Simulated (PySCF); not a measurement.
Open-shell species derived from `Cc1cnoc1`. All by UKS B3LYP (pcH-1 on C H N O) in PySCF, non-relativistic with spin–orbit coupling as a perturbation, on GFN2-xTB geometries; isolated species, one conformer each; SCF stability not tested. Couplings are magnitudes for isotopes of over 50 % abundance, averaged over nuclei equivalent by connectivity (but not across a short bond from an atom whose three angles sum to over 350°); populations are Mulliken's. The geometries weren't refined by DFT: couplings that depend on bond lengths, twists or pyramidal angles can differ widely from those at the functional's own minimum, by a factor of two or more for some ions and for spin on atoms past the first row.

```json
{"species": "C[C]1C=NOC1", "change": "H added to aryl C", "⟨S²⟩": "0.774", "g1": "2.0021", "g2": "2.0046", "g3": "2.0054", "largest spin population on": "carbon bonded to 3 C (0.55)", "largest couplings": "2 × 1H 123 MHz, 3 × 1H 41 MHz, 1 × 14N 21 MHz, 1 × 1H 9 MHz"}
{"species": "C[C@H]1[CH]ON=C1", "change": "H added to aryl C", "⟨S²⟩": "0.756", "g1": "2.0021", "g2": "2.0024", "g3": "2.0037", "largest spin population on": "carbon bonded to C, O and H (0.85)", "largest couplings": "1 × 1H 148 MHz, 1 × 1H 61 MHz, 1 × 1H 9 MHz, 3 × 1H 2 MHz"}
```

**Question.** Predict the same entries for `C[C]1C=NO[CH+]1` [radical] (charge +1) (electron removed).

**Answer.** ⟨S²⟩: 0.761; g1: 2.0018; g2: 2.0022; g3: 2.0039; largest spin population on: carbon bonded to 3 C (0.41); largest couplings: 3 × 1H 83 MHz, 1 × 1H 31 MHz, 1 × 14N 16 MHz, 1 × 1H 5 MHz. The largest Mulliken spin populations are on C2 (+0.41), C6 (+0.37), N4 (+0.26) and C3 (-0.13). Three atoms exceed +0.15. (Numbering: [CH3:1][C:2]1[CH:3]=[N:4][O:5][CH+:6]1 (hydrogens: H7, H8, H9 on C1; H10 on C3; H11 on C6).)

**Question.** How many first-order lines does each doublet give under fast tumbling, over what width, and where is its centre at 9.5 GHz?

**Answer.** 
| species | lines | width (mT) | centre (mT) |
| --- | --- | --- | --- |
| C[C]1C=NO[CH+]1 (charge +1 and doublet state) | 48 | 11.3 | 338.93 |
| C[C]1C=NOC1 | 72 | 15.0 | 338.70 |
| C[C@H]1[CH]ON=C1 | 32 | 7.9 | 338.92 |

Splittings under 0.05 mT aren't counted.

Means can hide wide spreads in the frozen geometry: C[C]1C=NO[CH+]1 (charge +1 and doublet state), 3 × 1H from 24 to 158 MHz (mean 83); C[C]1C=NOC1, 3 × 1H from 2 to 61 MHz (mean 41); C[C@H]1[CH]ON=C1, 3 × 1H from -5 to 5 MHz (mean -2). The drawing needn't show where the spin sits: the atom drawn as the radical centre holds a spin population of 0.41 in C[C]1C=NO[CH+]1 (charge +1 and doublet state) and 0.55 in C[C]1C=NOC1.

Cost: 3 timed runs behind this (inputs of 11 to 12 atoms) took 33 to 75 s of wall time each, on one thread of various AMD EPYC, Arm Neoverse and Intel Xeon processors. The hosts were shared, so the times are rough.
